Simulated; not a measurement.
We consider zinc-blende CuBr, described by r²SCAN0 (PAW).

Settings: plane-wave cutoff 520 eV, 8×8×8 k mesh, Fermi–Dirac smearing 0.01 eV, no spin polarisation, scalar-relativistic PAW data made under PBE.

On both sides of the equilibrium volume: at 22.478 Å³/atom the pressure is 1.23 GPa and the direct gap at Γ 3.176 eV; at 23.631 Å³/atom they are -1.05 GPa and 3.120 eV. The fitted bulk modulus is 45.3 GPa.

### Question
Work out the volume deformation potential of this gap and its pressure coefficient, in two ways.

### Answer
a_V = dE_g/d ln V = (3.120 − 3.176)/ln(23.631/22.478) = -1.12 eV. Since dP = −B d ln V, dE_g/dP = −a_V/B = 25 meV/GPa. Straight from the pressures: (3.176 − 3.120)/(1.23 − (-1.05)) = 25 meV/GPa. At this level and over this range the gap at Γ widens under pressure.

Spin–orbit coupling is not included.
